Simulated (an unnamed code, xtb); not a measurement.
One start relaxed at several levels (xtb for GFN2-xTB, else the unnamed code in def2-TZVP; the unnamed code runs restricted): C6H6 (intended: SMILES C1=CC2C1C=C2), flat start with 0.12 A of noise.

```xyz
12

C      0.7432    -1.0783     0.7036
C     -0.6367    -0.8740     1.1206
C     -0.6714     0.0772    -0.0125
C      0.6634    -0.2937    -0.2569
C      0.5763     1.2850    -1.0210
C     -0.6927     1.1687    -0.7234
H      1.5454    -1.9739     1.2035
H     -1.4733    -1.4521     1.9963
H     -1.8854     0.0769     0.5208
H      1.9012    -0.3677    -0.4258
H      1.3401     1.3233    -1.8991
H     -1.4101     2.1084    -1.2062
```
Charge 0, spin multiplicity 1.

Bonds are judged by distance (1.2 times the sum of covalent radii, 1.32 for bridging hydrogen, 1.5 where pieces are held stiffly; atoms across a flat four-ring of two O, N, S or halogen bridges, and doubly bridged s-block atoms, are not joined).

| level | first stationary point | lowering from it (kcal/mol) | final structure | point group | C–C bonds (Å) | C–H bonds (Å) | lowest mode (cm⁻¹) | rough cost (core-s, shared machine) |
|---|---|---|---|---|---|---|---|---|
| GFN2-xTB | minimum | 0.0 | same bonds | C2v | 1.329 to 1.557 | 1.074 to 1.084 | 332 | - |
| PBE0-D3(BJ) | minimum | 0.0 | (withheld) | (withheld) | (withheld) | (withheld) | (withheld) | 500 |

### Question
Estimate the withheld PBE0-D3(BJ) entries.

### Answer

- PBE0-D3(BJ), final structure: c1ccccc1
- PBE0-D3(BJ), point group: D6h
- PBE0-D3(BJ), C–C bonds (Å): 1.388
- PBE0-D3(BJ), C–H bonds (Å): 1.084
- PBE0-D3(BJ), lowest mode (cm⁻¹): 410

GFN2-xTB: Another start of this set ends 62.7 kcal/mol lower at this level (c1ccccc1; D6h).
PBE0-D3(BJ): The intended structure (SMILES C1=CC2C1C=C2) lies 79.9 kcal/mol higher at this level.
